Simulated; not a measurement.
Mulliken charges of `OC(F)(F)F` from ωB97M-V/def2-TZVPP (PBE0-D4/def2-TZVP geometry).

| atom | x (Å) | y (Å) | z (Å) | charge (e) |
| --- | --- | --- | --- | --- |
| O1 | -0.273 | 0.228 | 1.031 | -0.251 |
| C2 | 0.125 | -0.213 | -0.171 | 0.539 |
| F3 | -0.888 | -0.292 | -1.043 | -0.172 |
| F4 | 0.649 | -1.416 | -0.024 | -0.153 |
| F5 | 1.044 | 0.588 | -0.727 | -0.172 |
| H6 | -0.657 | 1.106 | 0.933 | 0.208 |

Question: By hand: the dipole of these point charges (1 e Å = 4.8032 D).

Answer: Σ q r = (-0.127, 0.224, 0.151) e Å, of length 0.299 e Å = 1.44 D.

Question: How does the dipole of the full density compare? (Estimate.)

Answer: The calculation gave: (-0.179, 0.351, 0.116) e Å, 1.97 D; the point charges give 0.73 times that, at 14° from its direction.

Point charges leave out the atoms' own dipoles, such as those of lone pairs, and Mulliken's split depends on the basis, so the two needn't agree.

Wall-clock times of runs on this molecule (6 atoms): PBE0-D4/def2-TZVPP single point, 1.6 s; B97M-V/def2-TZVPP single point, 3.9 s; PBE0-D4/def2-TZVP relaxation, 16 s; PBE0-D4/def2-TZVP vibrational analysis, 60 s. They ran on 2 threads (processor not recorded). The program was a development build.
